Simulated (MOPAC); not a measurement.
**C4H9F (2-fluorobutane) at AM1**

Aim: the adiabatic ionisation energy of C4H9F (2-fluorobutane) at AM1, from 2 runs. 

Program for the calculation: MOPAC 23.2.5.

6 further runs of the same task are left out: 6 set aside as unsound or not needed.

**1. The molecule**

C4H9F: 14 atoms, total charge 0, spin state singlet. SMILES: `CCC(C)F`. All atoms were displaced at random from a relaxed shape. The run starts from this shape.

Bond lengths: C1–C2 1.488 Å, C2–C3 1.512 Å, C3–C4 1.471 Å, C3–F5 1.430 Å, C1–H6 1.085 Å, C1–H7 1.098 Å, C1–H8 1.094 Å, C2–H9 1.117 Å, C2–H10 1.112 Å, C3–H11 1.101 Å, C4–H12 1.118 Å, C4–H13 1.083 Å, C4–H14 1.097 Å. Some angles: C1–C2–C3 113.2°, C2–C3–C4 116.0°, C2–C3–F5 107.0°, C4–C3–F5 107.9°, C1–C2–H9 111.2°, C1–C2–H10 110.8°, C3–C2–H9 107.3°, C3–C2–H10 107.4°, C2–C1–H6 112.1°, C2–C1–H7 112.2°.

**2. A structure relaxation at AM1**

File calc.mop:

```
gradients gnorm=0.05 disp ef bonds cycles=300 am1 threads=1 aux(precision=6)
AM1 optimise

C     -1.072557 +1     0.744084 +1     1.014447 +1
C     -0.244280 +1     0.942384 +1    -0.205145 +1
C      0.893200 +1    -0.046794 +1    -0.320800 +1
C      0.508695 +1    -1.450973 +1    -0.529181 +1
F      1.690963 +1     0.360650 +1    -1.435602 +1
H     -1.852544 +1     1.492806 +1     1.104892 +1
H     -0.474835 +1     0.794280 +1     1.933617 +1
H     -1.596998 +1    -0.215826 +1     0.998333 +1
H     -0.860738 +1     0.849385 +1    -1.131398 +1
H      0.199641 +1     1.962259 +1    -0.219995 +1
H      1.552704 +1     0.052683 +1     0.555185 +1
H     -0.146024 +1    -1.560494 +1    -1.428806 +1
H     -0.048744 +1    -1.824947 +1     0.321134 +1
H      1.383487 +1    -2.090714 +1    -0.699965 +1
```

On the command line:

```bash
$ mopac calc.mop
```

calc.out:

```text
MOPAC v23.2.5
AM1 CALCULATION RESULTS

 *  AM1        - The AM1 Hamiltonian to be used
 *  EF         - USE EF ROUTINE FOR MINIMUM SEARCH
 *  THREADS=1  - MULTI-THREADING NOT USED
 *  CYCLES=    - DO A MAXIMUM OF 300 STEPS
 *  GNORM      - EXIT WHEN GRADIENT NORM DROPS BELOW 0.050
 *  AUX        - OUTPUT AUXILIARY INFORMATION
 *  GRADIENTS  - ALL GRADIENTS TO BE PRINTED
 *  DISP       - PRINT DISPERSION AND HYDROGEN BOND ENERGIES
 *  BONDS      - FINAL BOND-ORDER MATRIX TO BE PRINTED
gradients gnorm=0.05 disp ef bonds cycles=300 am1 threads=1 aux(precision=6)
 AM1 optimise

   ATOM   CHEMICAL          X               Y               Z
  NUMBER   SYMBOL      (ANGSTROMS)     (ANGSTROMS)     (ANGSTROMS)

     1       C         -1.07255700  *   0.74408400  *   1.01444700  *
     2       C         -0.24428000  *   0.94238400  *  -0.20514500  *
     3       C          0.89320000  *  -0.04679400  *  -0.32080000  *
     4       C          0.50869500  *  -1.45097300  *  -0.52918100  *
     5       F          1.69096300  *   0.36065000  *  -1.43560200  *
     6       H         -1.85254400  *   1.49280600  *   1.10489200  *
[... 6 lines of this table left out ...]
    13       H         -0.04874400  *  -1.82494700  *   0.32113400  *
    14       H          1.38348700  *  -2.09071400  *  -0.69996500  *

          CARTESIAN COORDINATES

    NO.       ATOM           X           Y           Z

     1         C         -1.0726      0.7441      1.0144
     2         C         -0.2443      0.9424     -0.2051
     3         C          0.8932     -0.0468     -0.3208
     4         C          0.5087     -1.4510     -0.5292
     5         F          1.6910      0.3607     -1.4356
     6         H         -1.8525      1.4928      1.1049
[... 6 lines of this table left out ...]
    13         H         -0.0487     -1.8249      0.3211
    14         H          1.3835     -2.0907     -0.7000

           Empirical Formula: C4 H9 F  =    14 atoms

      MOLECULAR POINT GROUP   :   C1

      RHF CALCULATION, NO. OF DOUBLY OCCUPIED LEVELS = 16

          Geometry optimization using EF

          DIAGONAL MATRIX USED AS START HESSIAN

 CYCLE:     1 TIME:   0.000 TIME LEFT:  2.00D  GRAD.:   111.884 HEAT: -70.47946
 CYCLE:     2 TIME:   0.008 TIME LEFT:  2.00D  GRAD.:   116.177 HEAT: -72.57796
 CYCLE:     3 TIME:   0.000 TIME LEFT:  2.00D  GRAD.:    81.809 HEAT: -73.35936
 CYCLE:     4 TIME:   0.000 TIME LEFT:  2.00D  GRAD.:    36.383 HEAT: -74.97616
 CYCLE:     5 TIME:   0.008 TIME LEFT:  2.00D  GRAD.:    19.017 HEAT: -75.42936
 CYCLE:     6 TIME:   0.000 TIME LEFT:  2.00D  GRAD.:    16.611 HEAT: -75.48785
 CYCLE:     7 TIME:   0.008 TIME LEFT:  2.00D  GRAD.:    19.889 HEAT: -75.52204
 CYCLE:     8 TIME:   0.000 TIME LEFT:  2.00D  GRAD.:    17.034 HEAT: -75.57641
 CYCLE:     9 TIME:   0.008 TIME LEFT:  2.00D  GRAD.:    16.873 HEAT: -75.61334
 CYCLE:    10 TIME:   0.000 TIME LEFT:  2.00D  GRAD.:    11.168 HEAT: -75.68775
 CYCLE:    11 TIME:   0.000 TIME LEFT:  2.00D  GRAD.:     9.992 HEAT: -75.73062
 CYCLE:    12 TIME:   0.000 TIME LEFT:  2.00D  GRAD.:     7.444 HEAT: -75.77316
 CYCLE:    13 TIME:   0.008 TIME LEFT:  2.00D  GRAD.:     6.790 HEAT: -75.81538
 CYCLE:    14 TIME:   0.000 TIME LEFT:  2.00D  GRAD.:     6.020 HEAT: -75.84872
 CYCLE:    15 TIME:   0.000 TIME LEFT:  2.00D  GRAD.:     9.779 HEAT: -75.87242
 CYCLE:    16 TIME:   0.008 TIME LEFT:  2.00D  GRAD.:     7.362 HEAT: -75.90496
 CYCLE:    17 TIME:   0.000 TIME LEFT:  2.00D  GRAD.:    10.175 HEAT: -75.92214
 CYCLE:    18 TIME:   0.000 TIME LEFT:  2.00D  GRAD.:     3.614 HEAT: -75.95908
 CYCLE:    19 TIME:   0.000 TIME LEFT:  2.00D  GRAD.:     4.180 HEAT: -75.96676
 CYCLE:    20 TIME:   0.008 TIME LEFT:  2.00D  GRAD.:     2.165 HEAT: -75.97504
 CYCLE:    21 TIME:   0.000 TIME LEFT:  2.00D  GRAD.:     1.602 HEAT: -75.97815
 CYCLE:    22 TIME:   0.000 TIME LEFT:  2.00D  GRAD.:     1.483 HEAT: -75.98080
 CYCLE:    23 TIME:   0.008 TIME LEFT:  2.00D  GRAD.:     1.299 HEAT: -75.98269
 CYCLE:    24 TIME:   0.000 TIME LEFT:  2.00D  GRAD.:     0.705 HEAT: -75.98385
 CYCLE:    25 TIME:   0.000 TIME LEFT:  2.00D  GRAD.:     0.812 HEAT: -75.98509
 CYCLE:    26 TIME:   0.008 TIME LEFT:  2.00D  GRAD.:     1.228 HEAT: -75.98721
 CYCLE:    27 TIME:   0.000 TIME LEFT:  2.00D  GRAD.:     1.489 HEAT: -75.99032
 CYCLE:    28 TIME:   0.000 TIME LEFT:  2.00D  GRAD.:     1.613 HEAT: -75.99472
 CYCLE:    29 TIME:   0.008 TIME LEFT:  2.00D  GRAD.:     1.517 HEAT: -75.99941
 CYCLE:    30 TIME:   0.000 TIME LEFT:  2.00D  GRAD.:     1.526 HEAT: -76.00406
 CYCLE:    31 TIME:   0.000 TIME LEFT:  2.00D  GRAD.:     1.456 HEAT: -76.00828
 CYCLE:    32 TIME:   0.000 TIME LEFT:  2.00D  GRAD.:     1.187 HEAT: -76.01196
 CYCLE:    33 TIME:   0.008 TIME LEFT:  2.00D  GRAD.:     0.857 HEAT: -76.01448
 CYCLE:    34 TIME:   0.000 TIME LEFT:  2.00D  GRAD.:     0.690 HEAT: -76.01586
 CYCLE:    35 TIME:   0.000 TIME LEFT:  2.00D  GRAD.:     0.678 HEAT: -76.01674
 CYCLE:    36 TIME:   0.008 TIME LEFT:  2.00D  GRAD.:     0.746 HEAT: -76.01773
 CYCLE:    37 TIME:   0.000 TIME LEFT:  2.00D  GRAD.:     0.906 HEAT: -76.01915
 CYCLE:    38 TIME:   0.000 TIME LEFT:  2.00D  GRAD.:     1.011 HEAT: -76.02087
 CYCLE:    39 TIME:   0.008 TIME LEFT:  2.00D  GRAD.:     1.070 HEAT: -76.02300
 CYCLE:    40 TIME:   0.000 TIME LEFT:  2.00D  GRAD.:     0.833 HEAT: -76.02406
 CYCLE:    41 TIME:   0.008 TIME LEFT:  2.00D  GRAD.:     1.066 HEAT: -76.02605
 CYCLE:    42 TIME:   0.000 TIME LEFT:  2.00D  GRAD.:     0.885 HEAT: -76.02726
 CYCLE:    43 TIME:   0.000 TIME LEFT:  2.00D  GRAD.:     3.055 HEAT: -76.02433
 CYCLE:    44 TIME:   0.008 TIME LEFT:  2.00D  GRAD.:     1.286 HEAT: -76.03423
 CYCLE:    45 TIME:   0.000 TIME LEFT:  2.00D  GRAD.:     0.828 HEAT: -76.03526
 CYCLE:    46 TIME:   0.000 TIME LEFT:  2.00D  GRAD.:     0.817 HEAT: -76.03945
 CYCLE:    47 TIME:   0.008 TIME LEFT:  2.00D  GRAD.:     2.781 HEAT: -76.04882
 CYCLE:    48 TIME:   0.000 TIME LEFT:  2.00D  GRAD.:     1.759 HEAT: -76.05453
 CYCLE:    49 TIME:   0.000 TIME LEFT:  2.00D  GRAD.:     2.588 HEAT: -76.07333
 CYCLE:    50 TIME:   0.008 TIME LEFT:  2.00D  GRAD.:     1.362 HEAT: -76.07538
 CYCLE:    51 TIME:   0.000 TIME LEFT:  2.00D  GRAD.:     0.704 HEAT: -76.07820
 CYCLE:    52 TIME:   0.000 TIME LEFT:  2.00D  GRAD.:     1.190 HEAT: -76.07928
 CYCLE:    53 TIME:   0.008 TIME LEFT:  2.00D  GRAD.:     0.593 HEAT: -76.07990
 CYCLE:    54 TIME:   0.000 TIME LEFT:  2.00D  GRAD.:     0.714 HEAT: -76.08037
 CYCLE:    55 TIME:   0.000 TIME LEFT:  2.00D  GRAD.:     0.424 HEAT: -76.08067
 CYCLE:    56 TIME:   0.008 TIME LEFT:  2.00D  GRAD.:     0.319 HEAT: -76.08061
 CYCLE:    57 TIME:   0.000 TIME LEFT:  2.00D  GRAD.:     0.189 HEAT: -76.08076
 CYCLE:    58 TIME:   0.000 TIME LEFT:  2.00D  GRAD.:     0.458 HEAT: -76.08081
 CYCLE:    59 TIME:   0.008 TIME LEFT:  2.00D  GRAD.:     0.171 HEAT: -76.08093
 CYCLE:    60 TIME:   0.000 TIME LEFT:  2.00D  GRAD.:     0.898 HEAT: -76.07963
 CYCLE:    61 TIME:   0.000 TIME LEFT:  2.00D  GRAD.:     0.113 HEAT: -76.08093
 CYCLE:    62 TIME:   0.008 TIME LEFT:  2.00D  GRAD.:     0.113 HEAT: -76.08093
 CYCLE:    63 TIME:   0.000 TIME LEFT:  2.00D  GRAD.:     0.141 HEAT: -76.08101
 CYCLE:    64 TIME:   0.008 TIME LEFT:  2.00D  GRAD.:     0.197 HEAT: -76.08100
 CYCLE:    65 TIME:   0.000 TIME LEFT:  2.00D  GRAD.:     0.220 HEAT: -76.08091
 CYCLE:    66 TIME:   0.000 TIME LEFT:  2.00D  GRAD.:     0.252 HEAT: -76.08108
 CYCLE:    67 TIME:   0.008 TIME LEFT:  2.00D  GRAD.:     1.206 HEAT: -76.08102
 CYCLE:    68 TIME:   0.000 TIME LEFT:  2.00D  GRAD.:     0.579 HEAT: -76.08172
 CYCLE:    69 TIME:   0.000 TIME LEFT:  2.00D  GRAD.:     0.250 HEAT: -76.08165
 CYCLE:    70 TIME:   0.008 TIME LEFT:  2.00D  GRAD.:     0.231 HEAT: -76.08203
 CYCLE:    71 TIME:   0.000 TIME LEFT:  2.00D  GRAD.:     0.930 HEAT: -76.08177
 CYCLE:    72 TIME:   0.008 TIME LEFT:  2.00D  GRAD.:     0.370 HEAT: -76.08265
 CYCLE:    73 TIME:   0.000 TIME LEFT:  2.00D  GRAD.:     0.285 HEAT: -76.08275
 CYCLE:    74 TIME:   0.000 TIME LEFT:  2.00D  GRAD.:     0.508 HEAT: -76.08243
 CYCLE:    75 TIME:   0.008 TIME LEFT:  2.00D  GRAD.:     0.073 HEAT: -76.08291
 CYCLE:    76 TIME:   0.000 TIME LEFT:  2.00D  GRAD.:     0.101 HEAT: -76.08292
 CYCLE:    77 TIME:   0.008 TIME LEFT:  2.00D  GRAD.:     0.059 HEAT: -76.08294
 CYCLE:    78 TIME:   0.000 TIME LEFT:  2.00D  GRAD.:     0.160 HEAT: -76.08291
 CYCLE:    79 TIME:   0.008 TIME LEFT:  2.00D  GRAD.:     0.034 HEAT: -76.08295

     GRADIENT =  0.03363 IS LESS THAN CUTOFF =  0.05000

 -------------------------------------------------------------------------------
 gradients gnorm=0.05 disp ef bonds cycles=300 am1 threads=1 aux(precision=6)
 AM1 optimise

     GEOMETRY OPTIMISED USING EIGENVECTOR FOLLOWING (EF).
     SCF FIELD WAS ACHIEVED

                              AM1 CALCULATION

          FINAL HEAT OF FORMATION =        -76.08295 KCAL/MOL =    -318.33105 KJ/MOL

          TOTAL ENERGY            =     -25878.92024 KCAL/MOL = ELECTRONIC ENERGY + CORE-CORE REPULSION
          ENERGY OF ATOMS         =      25802.83729 KCAL/MOL
                              SUM =        -76.08295 KCAL/MOL
          DISPERSION ENERGY       =          0.00000 KCAL/MOL
                              SUM =        -76.08295 KCAL/MOL = FINAL HEAT OF FORMATION

          TOTAL ENERGY            =      -1122.21619 EV
          ELECTRONIC ENERGY       =      -3744.26550 EV
          CORE-CORE REPULSION     =       2622.04930 EV
          COSMO AREA              =        121.47 SQUARE ANGSTROMS
          COSMO VOLUME            =        109.70 CUBIC ANGSTROMS

          GRADIENT NORM           =          0.03363          =       0.00899 PER ATOM
          IONIZATION POTENTIAL    =         11.371731 EV
          HOMO LUMO ENERGIES (EV) =        -11.372  3.372
          NO. OF FILLED LEVELS    =         16
          MOLECULAR WEIGHT        =         76.1135         POINT GROUP:  C1

          MOLECULAR DIMENSIONS (Angstroms)

            Atom       Atom       Distance
            H    14    H     6     5.17261
            H     8    F     5     3.35803
            H     7    H    12     3.00086

          SCF CALCULATIONS        =         84

          WALL-CLOCK TIME         =      0.227 SECONDS
          COMPUTATION TIME        =      0.134 SECONDS

       FINAL  POINT  AND  DERIVATIVES

   PARAMETER     ATOM    TYPE            VALUE        GRADIENT
      1          1  C    CARTESIAN X    -1.012303     -0.009351  KCAL/ANGSTROM
      2          1  C    CARTESIAN Y     0.785117     -0.001001  KCAL/ANGSTROM
      3          1  C    CARTESIAN Z     1.071442     -0.009095  KCAL/ANGSTROM
      4          2  C    CARTESIAN X    -0.312514      0.001262  KCAL/ANGSTROM
      5          2  C    CARTESIAN Y     0.897864      0.001693  KCAL/ANGSTROM
      6          2  C    CARTESIAN Z    -0.255921     -0.002461  KCAL/ANGSTROM
      7          3  C    CARTESIAN X     0.899272      0.000860  KCAL/ANGSTROM
      8          3  C    CARTESIAN Y    -0.040899      0.001570  KCAL/ANGSTROM
      9          3  C    CARTESIAN Z    -0.342180      0.003534  KCAL/ANGSTROM
     10          4  C    CARTESIAN X     0.461613      0.005582  KCAL/ANGSTROM
     11          4  C    CARTESIAN Y    -1.475463      0.007134  KCAL/ANGSTROM
     12          4  C    CARTESIAN Z    -0.621574     -0.000844  KCAL/ANGSTROM
     13          5  F    CARTESIAN X     1.779660      0.003869  KCAL/ANGSTROM
     14          5  F    CARTESIAN Y     0.398330      0.010552  KCAL/ANGSTROM
     15          5  F    CARTESIAN Z    -1.324134      0.013562  KCAL/ANGSTROM
     16          6  H    CARTESIAN X    -1.883478     -0.009715  KCAL/ANGSTROM
     17          6  H    CARTESIAN Y     1.483655      0.000095  KCAL/ANGSTROM
     18          6  H    CARTESIAN Z     1.104665     -0.004457  KCAL/ANGSTROM
     19          7  H    CARTESIAN X    -0.320490      0.004107  KCAL/ANGSTROM
     20          7  H    CARTESIAN Y     1.046260      0.002382  KCAL/ANGSTROM
     21          7  H    CARTESIAN Z     1.908938      0.004900  KCAL/ANGSTROM
     22          8  H    CARTESIAN X    -1.388982     -0.000604  KCAL/ANGSTROM
     23          8  H    CARTESIAN Y    -0.253148     -0.007479  KCAL/ANGSTROM
     24          8  H    CARTESIAN Z     1.238400     -0.001606  KCAL/ANGSTROM
     25          9  H    CARTESIAN X    -1.022209      0.005620  KCAL/ANGSTROM
     26          9  H    CARTESIAN Y     0.659080      0.001480  KCAL/ANGSTROM
     27          9  H    CARTESIAN Z    -1.089690     -0.003520  KCAL/ANGSTROM
     28         10  H    CARTESIAN X     0.040848      0.000175  KCAL/ANGSTROM
     29         10  H    CARTESIAN Y     1.951516      0.002272  KCAL/ANGSTROM
     30         10  H    CARTESIAN Z    -0.410639      0.002006  KCAL/ANGSTROM
     31         11  H    CARTESIAN X     1.453627     -0.000840  KCAL/ANGSTROM
     32         11  H    CARTESIAN Y    -0.011315     -0.005234  KCAL/ANGSTROM
     33         11  H    CARTESIAN Z     0.642602      0.001936  KCAL/ANGSTROM
     34         12  H    CARTESIAN X    -0.068140     -0.003736  KCAL/ANGSTROM
     35         12  H    CARTESIAN Y    -1.536349     -0.001577  KCAL/ANGSTROM
     36         12  H    CARTESIAN Z    -1.601587     -0.007281  KCAL/ANGSTROM
     37         13  H    CARTESIAN X    -0.223976      0.003446  KCAL/ANGSTROM
     38         13  H    CARTESIAN Y    -1.821823     -0.004459  KCAL/ANGSTROM
     39         13  H    CARTESIAN Z     0.186369      0.007625  KCAL/ANGSTROM
     40         14  H    CARTESIAN X     1.352781     -0.000676  KCAL/ANGSTROM
     41         14  H    CARTESIAN Y    -2.145806     -0.007427  KCAL/ANGSTROM
     42         14  H    CARTESIAN Z    -0.658728     -0.004301  KCAL/ANGSTROM

   ATOM   CHEMICAL          X               Y               Z
  NUMBER   SYMBOL      (ANGSTROMS)     (ANGSTROMS)     (ANGSTROMS)

     1       C         -1.01230283  *   0.78511703  *   1.07144206  *
     2       C         -0.31251440  *   0.89786386  *  -0.25592092  *
     3       C          0.89927192  *  -0.04089928  *  -0.34217980  *
     4       C          0.46161297  *  -1.47546309  *  -0.62157363  *
     5       F          1.77965957  *   0.39833027  *  -1.32413371  *
     6       H         -1.88347758  *   1.48365515  *   1.10466496  *
[... 6 lines of this table left out ...]
    13       H         -0.22397639  *  -1.82182328  *   0.18636872  *
    14       H          1.35278134  *  -2.14580646  *  -0.65872759  *

                             CARTESIAN COORDINATES

   1    C       -1.012302826     0.785117027     1.071442062
   2    C       -0.312514403     0.897863861    -0.255920920
   3    C        0.899271916    -0.040899280    -0.342179798
   4    C        0.461612968    -1.475463085    -0.621573627
   5    F        1.779659570     0.398330273    -1.324133709
   6    H       -1.883477583     1.483655150     1.104664959
[... 6 lines of this table left out ...]
  13    H       -0.223976386    -1.821823279     0.186368718
  14    H        1.352781336    -2.145806455    -0.658727595

           Empirical Formula: C4 H9 F  =    14 atoms

      MOLECULAR POINT GROUP   :   C1

                  EIGENVALUES
 -48.49607 -35.70160 -30.42049 -25.18213 -21.69418 -17.17353 -16.52928 -16.00919
 -14.85168 -13.75849 -13.44841 -13.12623 -12.95977 -12.15528 -11.51072 -11.37173
   3.37161   3.57110   3.80301   3.83554   4.11869   4.30922   4.34440   4.62361
   4.68614   4.76970   4.90551   4.92915   5.20169

              NET ATOMIC CHARGES AND DIPOLE CONTRIBUTIONS

  ATOM NO.   TYPE          CHARGE      No. of ELECS.   s-Pop       p-Pop
    1          C          -0.210383        4.2104     1.22311     2.98728
    2          C          -0.190125        4.1901     1.22540     2.96472
    3          C           0.057548        3.9425     1.21812     2.72433
    4          C          -0.242413        4.2424     1.23365     3.00876
    5          F          -0.177493        7.1775     1.92627     5.25122
    6          H           0.079044        0.9210     0.92096
[... 6 lines of this table left out ...]
   13          H           0.085800        0.9142     0.91420
   14          H           0.087250        0.9128     0.91275
 DIPOLE           X         Y         Z       TOTAL
 POINT-CHG.    -1.197    -0.510     1.183     1.759
 HYBRID        -0.024    -0.016    -0.005     0.030
 SUM           -1.221    -0.526     1.178     1.776

          ATOMIC ORBITAL ELECTRON POPULATIONS

     Atom    s        px        py        pz
    1  C   1.22311   1.00508   1.01971   0.96248
    2  C   1.22540   0.97293   1.00512   0.98668
    3  C   1.21812   0.89158   0.93666   0.89609
    4  C   1.23365   1.02479   0.95526   1.02871
    5  F   1.92627   1.69716   1.90651   1.64756
    6  H   0.92096
    7  H   0.92487
    8  H   0.92619
    9  H   0.90888
   10  H   0.90402
   11  H   0.91312
   12  H   0.91215
   13  H   0.91420
   14  H   0.91275

          BONDING CONTRIBUTION OF EACH M.O.

  0.5654  1.6159  1.6947  1.7141  1.6977  1.5602  1.6978  1.2319  1.5396  1.6895
  1.7454  1.7640  1.9721  1.7160  1.8099  1.6702 -1.9725 -1.9444 -1.9826 -2.0209
 -1.9341 -1.9327 -1.9916 -1.9820 -1.9859 -2.0126 -2.0061 -2.0175 -1.9015

            (VALENCIES)   BOND ORDERS

     1  C     (3.944)     2  C 1.001     6  H 0.975     7  H 0.975     8  H 0.975

     2  C     (3.941)     1  C 1.001     9  H 0.966    10  H 0.965     3  C 0.958     5  F 0.022

     3  C     (3.879)     4  C 0.973     5  F 0.968     2  C 0.958    11  H 0.947

[... 19 lines of this table left out ...]

    14  H     (0.992)     4  C 0.975

 *                    *
 * JOB ENDED NORMALLY *
 *                    *

 TOTAL JOB TIME:             0.23 SECONDS

 == MOPAC DONE ==
```

It took 0.26 s on 1 thread of Arm Neoverse V2, shared host.

The path in brief:

```
step  energy from the first frame kept (eV)  largest force (eV/Å)
   0                                 0.0000                3.3496
   4                                -0.2146                0.5163
   8                                -0.2226                0.3778
  12                                -0.2314                0.1820
  16                                -0.2360                0.2444
  20                                -0.2384                0.0332
  24                                -0.2387                0.0207
  28                                -0.2394                0.0270
  32                                -0.2400                0.0178
  36                                -0.2402                0.0175
  40                                -0.2405                0.0219
  44                                -0.2409                0.0190
  48                                -0.2426                0.0539
  52                                -0.2429                0.0122
  56                                -0.2429                0.0031
  60                                -0.2429                0.0021
  64                                -0.2429                0.0058
  68                                -0.2429                0.0056
  72                                -0.2430                0.0051
  76                                -0.2430                0.0011
  78                                -0.2430                0.0008
```

After the run. Bond lengths: C1–C2 1.505 Å, C2–C3 1.535 Å, C3–C4 1.526 Å, C3–F5 1.390 Å, C1–H6 1.117 Å, C1–H7 1.117 Å, C1–H8 1.117 Å, C2–H9 1.121 Å, C2–H10 1.122 Å, C3–H11 1.130 Å, C4–H12 1.116 Å, C4–H13 1.115 Å, C4–H14 1.116 Å. Some angles: C1–C2–C3 111.8°, C2–C3–C4 111.0°, C2–C3–F5 110.3°, C4–C3–F5 110.5°, C1–C2–H9 110.2°, C1–C2–H10 109.8°, C3–C2–H9 109.1°, C3–C2–H10 108.5°, C2–C1–H6 110.0°, C2–C1–H7 110.8°.

(Continued in part 2 of 2.)
